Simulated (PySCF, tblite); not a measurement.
# C4H7NO: tautomers, NMR shifts, electronic excitations

Aim: compute the tautomers, NMR shifts, electronic excitations of C4H7NO (`C=C(C)C(N)=O`).

Computed with tblite 0.8.0 and PySCF 2.14.0 and routines of our own; the level stands in each step. Atoms count from 0.

## (1) The starting structure

13 atoms, charge 0, multiplicity 1; geometry from: start built from the parent or by distance geometry.

## (2) Geometry optimisation with GFN2-xTB

Job settings and geometry (Å):

```
{"job": {"kind": "relax", "xc": "GFN2-xTB", "basis": "xTB"}, "charge": 0, "multiplicity": 1}
C     -0.056100     1.405700     0.586000
C     -0.335000     0.216900     0.026900
C     -1.538400    -0.095600    -0.746500
C      0.591000    -0.933400     0.238400
N      1.915500    -0.654800     0.332300
O      0.182000    -2.105100     0.293900
H      0.796600     1.605800     1.202700
H     -0.747900     2.250000     0.456900
H     -2.162700     0.799100    -0.896600
H     -2.182900    -0.840700    -0.239800
H     -1.292200    -0.472100    -1.747200
H      2.551900    -1.438200     0.354400
H      2.269300     0.263500     0.103300
```

On the command line:

```console
$ OMP_NUM_THREADS=1 python redox_run.py task.json out
```

One launch serves the whole session: the jobs run in the order shown.

The program printed:

```text
step      E/eV     max force
  0    -519.46135    2.069
  1    -519.50793    2.253
  2    -519.54337    0.369
  3    -519.54765    0.226
  4    -519.55198    0.157
  5    -519.55494    0.207
  6    -519.55589    0.079
  7    -519.55653    0.071
  8    -519.55722    0.102
  9    -519.55783    0.102
 10    -519.55851    0.070
 11    -519.55917    0.087
 12    -519.55964    0.057
 13    -519.55989    0.042
 14    -519.56009    0.040
 15    -519.56032    0.067
 16    -519.56055    0.062
 17    -519.56070    0.031
 18    -519.56079    0.024
 19    -519.56087    0.031
 20    -519.56096    0.037
 21    -519.56108    0.034
 22    -519.56122    0.038
 23    -519.56135    0.033
 24    -519.56146    0.031
 25    -519.56155    0.023
 26    -519.56162    0.028
 27    -519.56168    0.029
 28    -519.56177    0.029
 29    -519.56188    0.029
 30    -519.56201    0.033
 31    -519.56216    0.036
 32    -519.56237    0.053
 33    -519.56267    0.076
 34    -519.56308    0.076
 35    -519.56352    0.060
 36    -519.56390    0.049
 37    -519.56422    0.052
 38    -519.56444    0.058
 39    -519.56463    0.046
 40    -519.56480    0.035
 41    -519.56495    0.043
 42    -519.56509    0.036
 43    -519.56524    0.034
 44    -519.56534    0.037
 45    -519.56545    0.043
 46    -519.56552    0.032
 47    -519.56557    0.018
 48    -519.56561    0.018
 49    -519.56565    0.028
 50    -519.56569    0.024
 51    -519.56572    0.014
 52    -519.56574    0.014
 53    -519.56575    0.014
 54    -519.56577    0.015
 55    -519.56579    0.011
 56    -519.56580    0.014
 57    -519.56582    0.011
 58    -519.56583    0.006
```

Along the way: (not every step is listed)

| step | energy from step 0 (eV) | largest force (eV/Å) |
| --- | --- | --- |
| 0 | 0.0000 | 2.0691 |
| 1 | -0.0466 | 2.2526 |
| 2 | -0.0820 | 0.3686 |
| 3 | -0.0863 | 0.2257 |
| 4 | -0.0906 | 0.1570 |
| 5 | -0.0936 | 0.2066 |
| 6 | -0.0945 | 0.0787 |
| 7 | -0.0952 | 0.0707 |
| 8 | -0.0959 | 0.1017 |
| 12 | -0.0983 | 0.0574 |
| 16 | -0.0992 | 0.0619 |
| 20 | -0.0996 | 0.0374 |
| 24 | -0.1001 | 0.0313 |
| 28 | -0.1004 | 0.0291 |
| 32 | -0.1010 | 0.0535 |
| 36 | -0.1025 | 0.0493 |
| 40 | -0.1034 | 0.0347 |
| 44 | -0.1040 | 0.0370 |
| 48 | -0.1043 | 0.0181 |
| 52 | -0.1044 | 0.0140 |
| 53 | -0.1044 | 0.0139 |
| 54 | -0.1044 | 0.0150 |
| 55 | -0.1044 | 0.0114 |
| 56 | -0.1044 | 0.0138 |
| 57 | -0.1045 | 0.0110 |
| 58 | -0.1045 | 0.0062 |

Distances of close pairs at the start and the end, largest changes first:

| bond | before (Å) | after (Å) | change (Å) |
| --- | --- | --- | --- |
| C1–C2 | 1.464 | 1.495 | +0.030 |
| C3–O5 | 1.242 | 1.213 | -0.030 |
| C0–H7 | 1.099 | 1.078 | -0.021 |
| C2–H9 | 1.108 | 1.089 | -0.019 |
| C0–C1 | 1.343 | 1.326 | -0.017 |
| C2–H8 | 1.101 | 1.086 | -0.015 |
| N4–H12 | 1.010 | 1.003 | -0.007 |
| C2–H10 | 1.097 | 1.090 | -0.007 |

The next job starts from the end point, and lists it.

## (3) Infrared spectrum with GFN2-xTB

Job settings and geometry (Å):

```
{"job": {"kind": "ir", "xc": "GFN2-xTB", "basis": "xTB"}, "charge": 0, "multiplicity": 1}
C     -0.059711     1.415973     0.560349
C     -0.323062     0.227792     0.032931
C     -1.549011    -0.075030    -0.766666
C      0.566356    -0.955226     0.266066
N      1.894342    -0.683905     0.256456
O      0.138805    -2.075192     0.448108
H      0.806719     1.600696     1.173243
H     -0.727667     2.250623     0.424358
H     -2.253958     0.751277    -0.740069
H     -2.016225    -0.974004    -0.368423
H     -1.277573    -0.279576    -1.802424
H      2.542649    -1.437204     0.415170
H      2.249561     0.234749     0.065446
```

The program printed:

```text
mode    cm-1     km/mol
  1      65.2      5.72
  2     129.5      1.04
  3     231.0     33.74
  4     274.3     52.83
  5     295.3    149.45
  6     356.0     12.39
  7     479.9      3.88
  8     550.3     16.55
  9     564.7      9.12
 10     646.7     17.30
 11     753.5      8.50
 12     761.8      5.49
 13     904.5     28.78
 14     955.9      2.08
 15    1014.1     21.83
 16    1024.5     11.87
 17    1044.1      2.33
 18    1208.0     76.47
 19    1306.0     93.53
 20    1390.6      5.67
 21    1417.6     15.27
 22    1446.2    112.76
 23    1459.7      7.22
 24    1475.0      9.04
 25    1704.1     22.67
 26    1742.3    453.61
 27    3003.4     20.60
 28    3031.8      5.00
 29    3047.5     28.23
 30    3097.2     16.83
 31    3118.8     40.58
 32    3471.9     10.20
 33    3551.9      6.24
ZPE 272.289  H(298)-E 293.806  G(298)-E 192.277 kJ/mol  S 340.53 J/(mol K)
```

The strongest bands and the atoms that carry them (share of the mass-weighted mode):

| cm⁻¹ | km/mol | atoms |
| --- | --- | --- |
| 231 | 33.7 | C2 18 %, N4 18 %, O5 16 %, C0 13 % |
| 274 | 52.8 | H12 20 %, C1 16 %, N4 15 %, O5 14 % |
| 295 | 149.4 | H12 36 %, H11 25 % |
| 1208 | 76.5 | C1 32 %, C3 16 %, N4 11 % |
| 1306 | 93.5 | C3 40 %, C1 26 %, H11 15 % |
| 1446 | 112.8 | H12 37 %, H11 30 %, N4 21 % |
| 1742 | 453.6 | C3 63 %, O5 33 % |
| 3119 | 40.6 | H6 52 %, H7 38 % |

## (4) Relaxing the molecule at PBE0-D3(BJ)/def2-SVP

The job, as its differences from that of step 3:

```diff
@@ -1,2 +1,2 @@
-{"job": {"kind": "ir", "xc": "GFN2-xTB", "basis": "xTB"}, "charge": 0, "multiplicity": 1}
+{"job": {"xc": "PBE0", "basis": "def2-SVP", "d3": "d3bj", "grid": 1, "kind": "geom"}, "charge": 0, "multiplicity": 1}
 C     -0.059711     1.415973     0.560349
```

The program printed:

```text
step   0  E = -286.08224730  max force = 0.010760
step   1  E = -286.08373068  max force = 0.004152
step   2  E = -286.08379651  max force = 0.000729
step   3  E = -286.08380111  max force = 0.001299
step   4  E = -286.08381232  max force = 0.000395
optimisation converged
```

Run time: 25 s. Hardware: 1 thread of Arm Neoverse V1, shared host; peak memory 0.5 GiB.

Step by step:

| step | energy from step 0 (eV) | largest force component (eV/Å) |
| --- | --- | --- |
| 0 | 0.0000 | 0.5533 |
| 1 | -0.0404 | 0.2135 |
| 2 | -0.0422 | 0.0375 |
| 3 | -0.0423 | 0.0668 |
| 4 | -0.0426 | 0.0203 |

Distances of close pairs at the start and the end, largest changes first:

| bond | before (Å) | after (Å) | change (Å) |
| --- | --- | --- | --- |
| C0–H7 | 1.078 | 1.093 | +0.016 |
| C0–H6 | 1.077 | 1.093 | +0.016 |
| C0–C1 | 1.326 | 1.339 | +0.013 |
| C2–H10 | 1.090 | 1.102 | +0.012 |
| C2–H9 | 1.089 | 1.100 | +0.011 |
| C2–H8 | 1.086 | 1.098 | +0.011 |
| C1–C3 | 1.498 | 1.506 | +0.008 |
| N4–H12 | 1.003 | 1.009 | +0.006 |

The next job starts from the end point, and lists it.

| at the end point | value |
| --- | --- |
| point group (found at 0.08 Å tolerance) | C1 |
| rotational constants (GHz, main isotopes) | 5.233, 3.394, 2.188 |
| dipole moment (D) | 3.35 |

## (5) Harmonic vibrations (C4H7NO): PBE0-D3(BJ)/def2-SVP

Job settings and geometry (Å):

```
{"job": {"xc": "PBE0", "basis": "def2-SVP", "d3": "d3bj", "grid": 2, "kind": "hessian"}, "charge": 0, "multiplicity": 1}
C     -0.074883     1.417072     0.565838
C     -0.325879     0.224723     0.010233
C     -1.573826    -0.099611    -0.744856
C      0.611722    -0.940169     0.189133
N      1.926220    -0.634598     0.362658
O      0.199783    -2.083860     0.189397
H      0.820071     1.597631     1.166649
H     -0.780798     2.246489     0.469431
H     -2.273838     0.746203    -0.751966
H     -2.055959    -0.977543    -0.289953
H     -1.343609    -0.380305    -1.785169
H      2.577149    -1.404022     0.448262
H      2.284907     0.284094     0.150281
```

The program printed:

```text
coarse grid: 10832 points
cycle   1  E = -285.8920366307  dE =  8.000e-01  |g| = 8.307e-01  |ddm| = 3.757e+00
cycle   2  E = -285.3899778502  dE =  5.021e-01  |g| = 1.762e+00  |ddm| = 3.392e+00
cycle   3  E = -286.0294928936  dE = -6.395e-01  |g| = 2.097e-01  |ddm| = 2.670e+00
cycle   4  E = -286.0388232417  dE = -9.330e-03  |g| = 7.682e-02  |ddm| = 2.685e-01
cycle   5  E = -286.0399717343  dE = -1.148e-03  |g| = 2.510e-02  |ddm| = 7.715e-02
cycle   6  E = -286.0401215471  dE = -1.498e-04  |g| = 6.428e-03  |ddm| = 2.989e-02
cycle   7  E = -286.0401306506  dE = -9.103e-06  |g| = 2.589e-03  |ddm| = 7.764e-03
final grid: 104640 points
cycle   8  E = -286.0837977279  dE = -4.743e-06  |g| = 1.378e-02  |ddm| = 3.030e-02
cycle   9  E = -286.0836903280  dE =  1.074e-04  |g| = 2.686e-02  |ddm| = 3.836e-02
cycle  10  E = -286.0838370972  dE = -1.468e-04  |g| = 2.263e-03  |ddm| = 2.726e-02
cycle  11  E = -286.0838382310  dE = -1.134e-06  |g| = 2.813e-04  |ddm| = 2.411e-03
cycle  12  E = -286.0838382455  dE = -1.454e-08  |g| = 1.489e-04  |ddm| = 3.691e-04
cycle  13  E = -286.0838382511  dE = -5.585e-09  |g| = 4.124e-05  |ddm| = 1.852e-04
cycle  14  E = -286.0838382515  dE = -4.027e-10  |g| = 1.024e-05  |ddm| = 5.086e-05
cycle  15  E = -286.0838382515  dE = -2.478e-11  |g| = 2.768e-06  |ddm| = 1.445e-05
converged SCF energy = -286.0838382515

mode    cm-1
  1      74.6
  2     166.4
  3     267.6
  4     324.6
  5     326.8
  6     379.9
  7     508.9
  8     579.1
  9     587.3
 10     680.9
 11     763.1
 12     834.0
 13     944.5
 14     959.4
 15    1005.9
 16    1053.8
 17    1091.5
 18    1245.7
 19    1370.6
 20    1417.4
 21    1429.4
 22    1437.5
 23    1460.2
 24    1590.2
 25    1734.1
 26    1840.8
 27    3062.3
 28    3147.9
 29    3167.1
 30    3183.2
 31    3266.2
 32    3630.6
 33    3772.2
ZPE 282.939  H(298)-E 303.462  G(298)-E 203.963 kJ/mol  S 333.72 J/(mol K)
```

Run time: 4.1 min. Hardware: 1 thread of Arm Neoverse V1, shared host; peak memory 1.7 GiB.

Zero-point energy 282.94 kJ/mol (xTB gave 272.29).

## (6) Single point (C₄H₇NO): wB97X-D3(BJ)/def2-TZVP

Geometry: PBE0-D3(BJ)/def2-SVP.

The job, as its differences from that of step 5:

```diff
@@ -1,2 +1,2 @@
-{"job": {"xc": "PBE0", "basis": "def2-SVP", "d3": "d3bj", "grid": 2, "kind": "hessian"}, "charge": 0, "multiplicity": 1}
+{"job": {"kind": "sp", "xc": "wB97X", "basis": "def2-TZVP", "d3": "d3bj", "grid": 2}, "charge": 0, "multiplicity": 1}
 C     -0.074883     1.417072     0.565838
```

The program printed:

```text
coarse grid: 10832 points
cycle   1  E = -286.6936326723  dE =  1.050e+00  |g| = 8.672e-01  |ddm| = 2.658e+00
cycle   2  E = -286.5694862800  dE =  1.241e-01  |g| = 1.267e+00  |ddm| = 2.132e+00
cycle   3  E = -286.8487282180  dE = -2.792e-01  |g| = 7.780e-02  |ddm| = 1.368e+00
cycle   4  E = -286.8498991358  dE = -1.171e-03  |g| = 4.547e-02  |ddm| = 8.617e-02
cycle   5  E = -286.8503319026  dE = -4.328e-04  |g| = 8.618e-03  |ddm| = 4.307e-02
cycle   6  E = -286.8503607146  dE = -2.881e-05  |g| = 3.753e-03  |ddm| = 1.469e-02
cycle   7  E = -286.8503664531  dE = -5.738e-06  |g| = 1.390e-03  |ddm| = 9.108e-03
final grid: 104640 points
cycle   8  E = -286.8363284423  dE = -4.820e-05  |g| = 5.324e-03  |ddm| = 4.939e-02
cycle   9  E = -286.8363264883  dE =  1.954e-06  |g| = 6.684e-03  |ddm| = 8.400e-03
cycle  10  E = -286.8363340059  dE = -7.518e-06  |g| = 5.466e-04  |ddm| = 4.939e-03
cycle  11  E = -286.8363340860  dE = -8.011e-08  |g| = 2.646e-04  |ddm| = 6.975e-04
cycle  12  E = -286.8363341083  dE = -2.231e-08  |g| = 6.575e-05  |ddm| = 4.890e-04
cycle  13  E = -286.8363341107  dE = -2.395e-09  |g| = 3.404e-05  |ddm| = 1.857e-04
converged SCF energy = -286.8363341107
```

It took 14 s on 1 thread of Arm Neoverse V1, shared host; peak memory 0.72 GiB.

## (7) Single point (C4H7NO): wB97X-D3(BJ)/def2-TZVP in cyclohexane

Geometry: PBE0-D3(BJ)/def2-SVP.

The job, as its differences from that of step 6:

```diff
@@ -1,2 +1,2 @@
-{"job": {"kind": "sp", "xc": "wB97X", "basis": "def2-TZVP", "d3": "d3bj", "grid": 2}, "charge": 0, "multiplicity": 1}
+{"job": {"kind": "sp", "xc": "wB97X", "basis": "def2-TZVP", "d3": "d3bj", "grid": 2, "solvent": "cyclohexane"}, "charge": 0, "multiplicity": 1}
 C     -0.074883     1.417072     0.565838
```

The program printed:

```text
final grid: 104640 points
cycle   1  E = -286.8417753783  dE = -3.080e-04  |g| = 1.954e-02  |ddm| = 9.769e-02
cycle   2  E = -286.8417601171  dE =  1.526e-05  |g| = 2.368e-02  |ddm| = 4.998e-02
cycle   3  E = -286.8418552624  dE = -9.515e-05  |g| = 2.060e-03  |ddm| = 1.759e-02
cycle   4  E = -286.8418568310  dE = -1.569e-06  |g| = 1.047e-03  |ddm| = 5.954e-03
cycle   5  E = -286.8418572518  dE = -4.208e-07  |g| = 3.866e-04  |ddm| = 3.441e-03
cycle   6  E = -286.8418573096  dE = -5.776e-08  |g| = 1.292e-04  |ddm| = 1.246e-03
cycle   7  E = -286.8418573170  dE = -7.422e-09  |g| = 3.744e-05  |ddm| = 4.164e-04
converged SCF energy = -286.8418573170
```

Wall time 12 s (1 thread of Arm Neoverse V1, shared host); peak memory 0.81 GiB.

## (8) Single point (C4H7NO): wB97X-D3(BJ)/def2-TZVP in acetonitrile

Geometry: PBE0-D3(BJ)/def2-SVP.

The job, as its differences from that of step 7:

```diff
@@ -1,2 +1,2 @@
-{"job": {"kind": "sp", "xc": "wB97X", "basis": "def2-TZVP", "d3": "d3bj", "grid": 2, "solvent": "cyclohexane"}, "charge": 0, "multiplicity": 1}
+{"job": {"kind": "sp", "xc": "wB97X", "basis": "def2-TZVP", "d3": "d3bj", "grid": 2, "solvent": "acetonitrile"}, "charge": 0, "multiplicity": 1}
 C     -0.074883     1.417072     0.565838
```

The program printed:

```text
final grid: 104640 points
cycle   1  E = -286.8498577928  dE = -1.861e-03  |g| = 4.111e-02  |ddm| = 2.221e-01
cycle   2  E = -286.8499381414  dE = -8.035e-05  |g| = 4.499e-02  |ddm| = 1.048e-01
cycle   3  E = -286.8502869761  dE = -3.488e-04  |g| = 6.271e-03  |ddm| = 3.286e-02
cycle   4  E = -286.8503070551  dE = -2.008e-05  |g| = 2.766e-03  |ddm| = 2.293e-02
cycle   5  E = -286.8503102166  dE = -3.162e-06  |g| = 8.448e-04  |ddm| = 8.916e-03
cycle   6  E = -286.8503105729  dE = -3.562e-07  |g| = 3.372e-04  |ddm| = 2.902e-03
cycle   7  E = -286.8503106301  dE = -5.718e-08  |g| = 9.395e-05  |ddm| = 1.201e-03
cycle   8  E = -286.8503106354  dE = -5.385e-09  |g| = 2.743e-05  |ddm| = 3.969e-04
converged SCF energy = -286.8503106354
```

It took 13 s on 1 thread of Arm Neoverse V1, shared host; peak memory 0.81 GiB.

## (9) Relaxing the molecule with GFN2-xTB

This step treats C4H7NO, `C=C(C)C(=N)O`.

Job settings and geometry (Å):

```
{"job": {"kind": "relax", "xc": "GFN2-xTB", "basis": "xTB"}, "charge": 0, "multiplicity": 1}
C     -0.520600     0.536100     1.435500
C     -0.314100     0.088400     0.178700
C     -1.382400    -0.276500    -0.753900
C      1.087900    -0.056100    -0.274400
N      2.161800    -0.278500     0.417700
O      1.209300     0.017500    -1.587100
H      0.259600     0.833600     2.109500
H     -1.540300     0.684300     1.808800
H     -1.393900     0.410500    -1.611400
H     -2.395700    -0.215600    -0.278900
H     -1.279300    -1.294700    -1.136400
H      1.941700    -0.361300     1.404100
H      2.157200    -0.086700    -1.747800
```

The program printed:

```text
step      E/eV     max force
  0    -519.04838    2.265
  1    -519.12399    1.826
  2    -519.15807    0.425
  3    -519.16642    0.262
  4    -519.17574    0.183
  5    -519.17745    0.170
  6    -519.17847    0.088
  7    -519.17930    0.075
  8    -519.17993    0.066
  9    -519.18025    0.055
 10    -519.18058    0.059
 11    -519.18089    0.066
 12    -519.18122    0.080
 13    -519.18153    0.067
 14    -519.18184    0.042
 15    -519.18213    0.043
 16    -519.18236    0.041
 17    -519.18256    0.038
 18    -519.18274    0.034
 19    -519.18289    0.029
 20    -519.18300    0.032
 21    -519.18309    0.029
 22    -519.18317    0.025
 23    -519.18324    0.025
 24    -519.18330    0.018
 25    -519.18334    0.015
 26    -519.18336    0.012
 27    -519.18339    0.014
 28    -519.18342    0.016
 29    -519.18347    0.020
 30    -519.18353    0.026
 31    -519.18361    0.025
 32    -519.18369    0.023
 33    -519.18375    0.028
 34    -519.18382    0.033
 35    -519.18390    0.032
 36    -519.18401    0.029
 37    -519.18414    0.033
 38    -519.18429    0.033
 39    -519.18448    0.041
 40    -519.18471    0.046
 41    -519.18491    0.036
 42    -519.18503    0.025
 43    -519.18511    0.022
 44    -519.18516    0.022
 45    -519.18521    0.017
 46    -519.18525    0.012
 47    -519.18527    0.007
```

Step by step: (not every step is listed)

| step | energy from step 0 (eV) | largest force (eV/Å) |
| --- | --- | --- |
| 0 | 0.0000 | 2.2646 |
| 1 | -0.0756 | 1.8257 |
| 2 | -0.1097 | 0.4250 |
| 3 | -0.1180 | 0.2618 |
| 4 | -0.1274 | 0.1834 |
| 5 | -0.1291 | 0.1701 |
| 6 | -0.1301 | 0.0880 |
| 7 | -0.1309 | 0.0747 |
| 8 | -0.1316 | 0.0659 |
| 11 | -0.1325 | 0.0664 |
| 14 | -0.1335 | 0.0417 |
| 17 | -0.1342 | 0.0377 |
| 20 | -0.1346 | 0.0324 |
| 23 | -0.1349 | 0.0245 |
| 26 | -0.1350 | 0.0121 |
| 29 | -0.1351 | 0.0203 |
| 32 | -0.1353 | 0.0233 |
| 35 | -0.1355 | 0.0321 |
| 38 | -0.1359 | 0.0330 |
| 41 | -0.1365 | 0.0365 |
| 42 | -0.1367 | 0.0253 |
| 43 | -0.1367 | 0.0221 |
| 44 | -0.1368 | 0.0221 |
| 45 | -0.1368 | 0.0170 |
| 46 | -0.1369 | 0.0117 |
| 47 | -0.1369 | 0.0073 |

Distances of close pairs at the start and the end, largest changes first:

| bond | before (Å) | after (Å) | change (Å) |
| --- | --- | --- | --- |
| C2–H9 | 1.121 | 1.087 | -0.034 |
| C1–C2 | 1.464 | 1.495 | +0.031 |
| C3–N4 | 1.297 | 1.266 | -0.031 |
| C3–O5 | 1.320 | 1.342 | +0.022 |
| C0–C1 | 1.350 | 1.329 | -0.021 |
| C0–H7 | 1.096 | 1.076 | -0.020 |
| C2–H8 | 1.099 | 1.089 | -0.010 |
| C0–H6 | 1.073 | 1.077 | +0.004 |

The end geometry stands in the next job.

## (10) Harmonic vibrations with GFN2-xTB

Job settings and geometry (Å):

```
{"job": {"kind": "ir", "xc": "GFN2-xTB", "basis": "xTB"}, "charge": 0, "multiplicity": 1}
C     -0.558637     0.499781     1.459767
C     -0.313290     0.083326     0.222238
C     -1.390063    -0.247726    -0.761340
C      1.079510    -0.064854    -0.266969
N      2.138752    -0.220613     0.408320
O      1.187719    -0.032541    -1.604500
H      0.229475     0.756500     2.148228
H     -1.564419     0.615773     1.825266
H     -1.284093     0.377045    -1.646375
H     -2.373635    -0.094378    -0.325160
H     -1.297419    -1.284988    -1.081046
H      2.012695    -0.251438     1.412411
H      2.124629    -0.134913    -1.826295
```

The program printed:

```text
mode    cm-1     km/mol
  1      40.6      0.18
  2     145.4      0.54
  3     253.5      0.45
  4     309.8      0.77
  5     373.2      3.46
  6     493.0      6.98
  7     508.5     21.93
  8     583.2     28.22
  9     647.1    161.68
 10     747.2      6.15
 11     780.7      8.36
 12     827.8     60.03
 13     900.5     33.85
 14     946.4      2.39
 15    1019.6     17.23
 16    1042.3      3.18
 17    1087.7    127.82
 18    1166.1    151.17
 19    1237.3     52.33
 20    1346.4    156.97
 21    1392.8      7.47
 22    1413.9      2.98
 23    1464.1      5.07
 24    1476.9     16.13
 25    1689.2    140.54
 26    1708.6    146.99
 27    3012.6     18.08
 28    3031.5     10.56
 29    3044.6     30.89
 30    3101.6     15.09
 31    3128.9     31.15
 32    3419.6      5.55
 33    3475.8     30.85
ZPE 274.042  H(298)-E 294.455  G(298)-E 194.808 kJ/mol  S 334.22 J/(mol K)
```

The strongest bands and the atoms that carry them (share of the mass-weighted mode):

| cm⁻¹ | km/mol | atoms |
| --- | --- | --- |
| 647 | 161.7 | H12 50 %, H7 12 %, H6 12 %, C3 11 % |
| 828 | 60.0 | H11 83 %, N4 11 % |
| 1088 | 127.8 | H11 51 %, O5 21 %, C3 13 % |
| 1166 | 151.2 | H12 66 %, O5 20 % |
| 1237 | 52.3 | C1 46 %, H11 11 % |
| 1346 | 157.0 | C3 49 %, H11 15 %, C1 13 % |
| 1689 | 140.5 | C1 39 %, C0 26 %, C3 19 %, N4 10 % |
| 1709 | 147.0 | C3 43 %, N4 23 %, C1 16 %, C0 12 % |

## (11) Optimising the geometry at PBE0-D3(BJ)/def2-SVP

This step treats C4H7NO, `C=C(C)C(=N)O`.

The job, as its differences from that of step 10:

```diff
@@ -1,2 +1,2 @@
-{"job": {"kind": "ir", "xc": "GFN2-xTB", "basis": "xTB"}, "charge": 0, "multiplicity": 1}
+{"job": {"xc": "PBE0", "basis": "def2-SVP", "d3": "d3bj", "grid": 1, "kind": "geom"}, "charge": 0, "multiplicity": 1}
 C     -0.558637     0.499781     1.459767
```

The program printed:

```text
step   0  E = -286.05864183  max force = 0.013051
step   1  E = -286.06037558  max force = 0.005369
step   2  E = -286.06045077  max force = 0.000423
step   3  E = -286.06045501  max force = 0.000236
optimisation converged
```

Run time: 20 s. Hardware: 1 thread of Arm Neoverse V1, shared host; peak memory 0.58 GiB.

Relaxation path:

| step | energy from step 0 (eV) | largest force component (eV/Å) |
| --- | --- | --- |
| 0 | 0.0000 | 0.6711 |
| 1 | -0.0472 | 0.2761 |
| 2 | -0.0492 | 0.0218 |
| 3 | -0.0493 | 0.0121 |

Distances of close pairs at the start and the end, largest changes first:

| bond | before (Å) | after (Å) | change (Å) |
| --- | --- | --- | --- |
| C0–H7 | 1.076 | 1.093 | +0.016 |
| C0–H6 | 1.077 | 1.093 | +0.016 |
| C2–H10 | 1.089 | 1.102 | +0.012 |
| C2–H8 | 1.089 | 1.100 | +0.012 |
| C2–H9 | 1.087 | 1.098 | +0.011 |
| C0–C1 | 1.329 | 1.339 | +0.010 |
| C1–C3 | 1.484 | 1.493 | +0.009 |
| N4–H11 | 1.012 | 1.019 | +0.006 |

The end geometry stands in the next job.

| at the end point | value |
| --- | --- |
| point group (found at 0.08 Å tolerance) | C1 |
| rotational constants (GHz, main isotopes) | 5.238, 3.396, 2.185 |
| dipole moment (D) | 1.36 |

[end of part 1 of 4]
